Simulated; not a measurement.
# [H2PO2]− (SMILES O=[PH2][O-]): levels of theory compared

We compute a comparison of 6 runs (BHLYP/STO-3G, CAM-B3LYP/STO-3G, HSE06/STO-3G, r2SCAN/STO-3G, wB97M-V/STO-3G, CCSDT/STO-3G) of [H2PO2]−. 

The results are computed with an electronic-structure code.

5 further runs of the same task are left out: 4 that didn't finish, 1 set aside as unsound or not needed.

### Step 1. Starting point

[H2PO2]−: 5 atoms, total charge -1, spin state singlet. SMILES: `O=[PH2][O-]`. The P2–O1 distance was set to 2.218 Å, away from the relaxed value.

Bond lengths: P2–O3 1.478 Å, P2–H4 1.412 Å, P2–H5 1.412 Å. Angles: O3–P2–H4 110.1°, O3–P2–H5 110.1°, H4–P2–H5 95.5°.

### Step 2. A single-point energy at BHLYP/STO-3G (run 1)

The input, input.yaml:

```yaml
crystal:
  periodic: [false, false, false]
  atoms:
    - {symbol: O, position_ang: [-0.866613, 0.641790, 1.983780]}
    - {symbol: P, position_ang: [0.023990, -0.029410, 0.067110]}
    - {symbol: O, position_ang: [1.087130, -1.056140, 0.105400]}
    - {symbol: H, position_ang: [-0.993470, -0.417790, -0.831230]}
    - {symbol: H, position_ang: [0.452100, 1.085290, -0.686190]}
basis:
  gaussian: {orbitals: STO-3G}
total_charge: -1
hamiltonian: {xc: {name: BHLYP}}
accuracy: high
```

The run is started by

```
$ dft run input.yaml --threads 1 --pin off --max-ram 2610MiB --events-out events.jsonl --progress --plain --runs-dir runs
```

Output:

```text
Warning: RAYON_NUM_THREADS=1 ignored (pool sized by the plan → 1); use --threads N
Functional definition: BHLYP
  name "BHLYP"
  parameter a = 0.5
  exchange = (1 - a)*b88_x + a*exact_x
  correlation = lyp_c
376 factors; integrals over basis functions are off by at most 2.9e-8 eV
mean field evaluation 1: about -13228.8488 eV, gradient 4.6e1 eV
mean field evaluation 2: about -13036.3932 eV, gradient 1.3e2 eV
mean field evaluation 4: about -13236.3620 eV, gradient 2.6e1 eV
mean field evaluation 8: about -13240.5912 eV, gradient 1.1e-1 eV
mean field evaluation 16: about -13240.6362 eV, gradient 6.0e-5 eV
mean field -13240.63623693 eV, -486.5844068817 hartree, gradient 3.6e-8 eV, S^2 0.000000; 0 other end points of the search recorded, 0 dependent functions left out
reference -13240.63625271 eV, -486.5844074614 hartree; 17, 17 occupied and 4, 4 virtual orbitals, 376 factors
Total energy: -13240.63625271 eV, -486.5844074614 hartree
```

Wall time 1.3 s (1 thread of Arm Neoverse V1, shared host); peak memory 0.095 GiB.

### Step 3. The energy at CAM-B3LYP/STO-3G (run 2)

The input, molecule.yaml:

```yaml
crystal:
  periodic: [false, false, false]
  atoms:
    - {symbol: O, position_ang: [-0.866613, 0.641790, 1.983780]}
    - {symbol: P, position_ang: [0.023990, -0.029410, 0.067110]}
    - {symbol: O, position_ang: [1.087130, -1.056140, 0.105400]}
    - {symbol: H, position_ang: [-0.993470, -0.417790, -0.831230]}
    - {symbol: H, position_ang: [0.452100, 1.085290, -0.686190]}
basis:
  gaussian:
    orbitals: STO-3G
total_charge: -1
magnetization:
  spin_polarized: false
  initial_magnetization: 0
hamiltonian:
  xc: {name: CAM-B3LYP}
accuracy: high
```

The run is started by

```
$ dft run molecule.yaml --threads 1 --pin off --max-ram 2610MiB --events-out events.jsonl --progress --plain --runs-dir runs
```

Output:

```text
Warning: RAYON_NUM_THREADS=1 ignored (pool sized by the plan → 1); use --threads N
Functional definition: CAM-B3LYP
  name "CAM-B3LYP"
  parameter alpha = 0.19
  parameter beta = 0.46
  parameter omega = 0.33/bohr
  parameter ac = 0.81
  exchange = (1 - alpha - beta)*b88_x + beta*b88_x_sr(omega) + alpha*exact_x + beta*exact_x_lr(omega)
  correlation = (1 - ac)*vwn5_c + ac*lyp_c
376 factors; integrals over basis functions are off by at most 2.9e-8 eV
165 factors; integrals over basis functions are off by at most 7.6e-10 eV
mean field evaluation 1: about -13228.5880 eV, gradient 4.7e1 eV
mean field evaluation 2: about -13033.4241 eV, gradient 1.3e2 eV
mean field evaluation 4: about -13234.0793 eV, gradient 3.1e1 eV
mean field evaluation 8: about -13235.5228 eV, gradient 2.8e1 eV
mean field evaluation 16: about -13239.7630 eV, gradient 4.4e-8 eV
mean field -13239.76299579 eV, -486.5523158616 hartree, gradient 2.7e-8 eV, S^2 0.000000; 0 other end points of the search recorded, 0 dependent functions left out
reference -13239.76300696 eV, -486.5523162723 hartree; 17, 17 occupied and 4, 4 virtual orbitals, 376 factors
Total energy: -13239.76300696 eV, -486.5523162723 hartree
```

Run time: 1.6 s. Hardware: 1 thread of Arm Neoverse V1, shared host; peak memory 0.098 GiB.

Runs 3 to 5 aren't shown in full; the table further down has their settings and results.

### Step 4. The energy at CCSDT/STO-3G (run 6)

input.yaml: that of step 2 with these lines changed.

```diff
@@ -1 +1,3 @@
+basis:
+  gaussian: {orbitals: STO-3G}
 crystal:
@@ -8,6 +10,5 @@
     - {symbol: H, position_ang: [0.452100, 1.085290, -0.686190]}
-basis:
-  gaussian: {orbitals: STO-3G}
 total_charge: -1
-hamiltonian: {xc: {name: BHLYP}}
+correlation: {method: ccsdt, frozen_orbitals: {H: 0, O: 1, P: 5}}
 accuracy: high
+scf: {omitted_lower_state_checks: [cluster_reference, increment]}
```

The run is started by

```
$ dft run input.yaml --threads 1 --pin off --max-ram 2610MiB --events-out events.jsonl --progress --plain --runs-dir runs
```

Output:

```text
Warning: RAYON_NUM_THREADS=1 ignored (pool sized by the plan → 1); use --threads N
Functional definition: HF
  name "HF"
  exchange = exact_x
  correlation = 0
these checks for a lower state are left out or cut short: cluster_reference, increment
376 factors; integrals over basis functions are off by at most 2.9e-8 eV
mean field evaluation 1: about -13193.5575 eV, gradient 4.4e1 eV
mean field evaluation 2: about -13193.6140 eV, gradient 4.4e1 eV
mean field evaluation 4: about -13206.5537 eV, gradient 7.6e0 eV
mean field evaluation 8: about -13207.0635 eV, gradient 6.1e-2 eV
mean field evaluation 16: about -13207.0468 eV, gradient 2.9e-8 eV
mean field evaluation 32: about -13206.9281 eV, gradient 5.7e-1 eV
mean field -13207.04680939 eV, -485.3500181873 hartree, gradient 2.9e-8 eV, S^2 0.000000; 2 other end points of the search recorded, 0 dependent functions left out; unrestricted orbitals would lower it
7 core orbitals not correlated: weight in the atoms' cores, before any rotation towards them, 1.000 or more for the frozen orbitals, at most 0.000 for the correlated occupied ones
reference -13207.04680939 eV, -485.3500181873 hartree; 10, 10 occupied and 4, 4 virtual orbitals, 376 factors
second order -2.52894531 eV of doubles, -0.00000000 eV of singles
cycle   1  -2.87891547 eV  change   -3.5e-1 eV  update   1.2e-1
cycle   2  -3.22056992 eV  change   -3.4e-1 eV  update   7.3e-2
cycle   3  -3.46215993 eV  change   -2.4e-1 eV  update   4.5e-2
cycle   4  -3.50830188 eV  change   -4.6e-2 eV  update   2.1e-2
cycle   5  -3.52618129 eV  change   -1.8e-2 eV  update   1.1e-2
cycle   6  -3.52944025 eV  change   -3.3e-3 eV  update   6.3e-3
cycle   7  -3.53689783 eV  change   -7.5e-3 eV  update   4.0e-3
cycle   8  -3.53959989 eV  change   -2.7e-3 eV  update   2.3e-3
cycle   9  -3.54003122 eV  change   -4.3e-4 eV  update   1.0e-3
cycle  10  -3.54089961 eV  change   -8.7e-4 eV  update   5.3e-4
cycle  11  -3.54125673 eV  change   -3.6e-4 eV  update   3.2e-4
cycle  12  -3.54128447 eV  change   -2.8e-5 eV  update   1.8e-4
cycle  13  -3.54115677 eV  change    1.3e-4 eV  update   9.9e-5
cycle  14  -3.54108882 eV  change    6.8e-5 eV  update   5.8e-5
cycle  15  -3.54105186 eV  change    3.7e-5 eV  update   3.8e-5
cycle  16  -3.54104882 eV  change    3.0e-6 eV  update   2.7e-5
cycle  17  -3.54108035 eV  change   -3.2e-5 eV  update   2.0e-5
cycle  18  -3.54109533 eV  change   -1.5e-5 eV  update   1.5e-5
cycle  19  -3.54110239 eV  change   -7.1e-6 eV  update   1.1e-5
cycle  20  -3.54110719 eV  change   -4.8e-6 eV  update   7.9e-6
cycle  21  -3.54110513 eV  change    2.1e-6 eV  update   5.6e-6
cycle  22  -3.54110047 eV  change    4.7e-6 eV  update   3.9e-6
cycle  23  -3.54109685 eV  change    3.6e-6 eV  update   2.6e-6
cycle  24  -3.54109712 eV  change   -2.7e-7 eV  update   1.6e-6
cycle  25  -3.54109659 eV  change    5.3e-7 eV  update   1.1e-6
cycle  26  -3.54109654 eV  change    4.7e-8 eV  update   7.4e-7
cycle  27  -3.54109655 eV  change   -6.1e-9 eV  update   4.3e-7
cycle  28  -3.54109619 eV  change    3.6e-7 eV  update   2.8e-7
cycle  29  -3.54109594 eV  change    2.5e-7 eV  update   1.7e-7
cycle  30  -3.54109589 eV  change    4.3e-8 eV  update   9.3e-8
cycle  31  -3.54109586 eV  change    3.7e-8 eV  update   6.6e-8
cycle  32  -3.54109510 eV  change    7.5e-7 eV  update   1.7e-7
cycle  33  -3.54109478 eV  change    3.2e-7 eV  update   8.3e-8
cycle  34  -3.54109472 eV  change    5.7e-8 eV  update   4.9e-8
cycle  35  -3.54109472 eV  change    7.0e-9 eV  update   2.5e-8
cycle  36  -3.54109472 eV  change   -1.0e-9 eV  update   1.5e-8
cycle  37  -3.54109472 eV  change   -2.7e-9 eV  update   1.0e-8
cycle  38  -3.54109472 eV  change   -1.4e-9 eV  update   7.9e-9
cycle  39  -3.54109472 eV  change   -3.0e-9 eV  update   4.8e-9
cycle  40  -3.54109473 eV  change   -3.7e-9 eV  update   3.0e-9
cycle  41  -3.54109473 eV  change  -5.3e-10 eV  update   1.7e-9
Total energy: -13210.58790412 eV, -485.4801510184 hartree
Checks for a lower state left out: cluster_reference, increment
```

Wall time 0.52 s (1 thread of Arm Neoverse V1, shared host).

### Step 5. Overview of the runs

```csv
run,level,frozen core orbitals,energy (Eh),wall time
1,BHLYP/STO-3G,–,-486.584407,1.3 s
2,CAM-B3LYP/STO-3G,–,-486.552316,1.6 s
3,HSE06/STO-3G,–,-486.368910,1.6 s
4,r2SCAN/STO-3G,–,-486.586277,3 s
5,wB97M-V/STO-3G,–,-486.666843,22 s
6,CCSDT/STO-3G,7,-485.480151,0.52 s
```

### Step 6. Summary of results

```
                                          quantity          value
                               run 6: total energy  -485.48015 Eh
run 6: correlation energy (7 core orbitals frozen)     -130.1 mEh
                              run 6: T1 diagnostic          0.025
```

In words: Totals of different functionals can't be ranked against each other. In run 6 the log says that unrestricted orbitals would lower the reference, so the values rest on an unstable closed-shell determinant (other closed-shell runs at this shape may share the fault). In runs 1, 2, 3, 4, 5, 6 the basis is minimal, so the values are rough. All runs together took 30 s, the longest 22 s.
